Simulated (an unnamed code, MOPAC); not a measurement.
Bonds to the group Y in Y-Sn(N(CH3)2)3. Isolated molecules, 0 K electronic values unless said otherwise. Each species was relaxed from one start; no search for lower structures was made at this level. In the def2 sets, heavy atoms carry core potentials. Strings in code marks are SMILES.

Quantity: electronic energy of homolysis of the metal–ligand bond (relaxed doublet parts, no counterpoise, zero-point or spin–orbit term), in kJ/mol. HF references are unrestricted for open shells and restricted for singlets. Semi-empirical values (MOPAC) are differences of heats of formation. In def2-SVP and cc-pVDZ the basis set superposition error makes bonds too strong.

Level 1: frozen-core CCSD(T)/def2-SVP // PBE0-D3(BJ)/def2-SVP (unnamed code)
Level 2: CAM-B3LYP-D3(BJ)/def2-SVP // PBE0-D3(BJ)/def2-SVP (unnamed code)
Level 3: PBE-D3(BJ)/def2-SVP // PBE0-D3(BJ)/def2-SVP (unnamed code)
Level 4: PM6 // PBE0-D3(BJ)/def2-SVP (MOPAC)

| species | level 1 | level 2 | level 3 | level 4 |
|---|---|---|---|---|
| methyl: `C[N]([Sn]([N](C)C)([CH3])[N](C)C)C` | [?] | 263.9 | 225.5 | 222.3 |
| trifluoromethyl: `C[N](C)[Sn]([N](C)C)([N](C)C)[C](F)(F)F` | [?] | [?] | 205.9 | 264.4 |
| isopropyl: `C[CH](C)[Sn]([N](C)C)([N](C)C)[N](C)C` | 245.4 | 229.0 | 189.5 | 162.8 |

Task: Fill in the missing entries.

Result: 
- methyl: `C[N]([Sn]([N](C)C)([CH3])[N](C)C)C`, level 1: 265.6
- trifluoromethyl: `C[N](C)[Sn]([N](C)C)([N](C)C)[C](F)(F)F`, level 1: 247.7
- trifluoromethyl: `C[N](C)[Sn]([N](C)C)([N](C)C)[C](F)(F)F`, level 2: 248.5
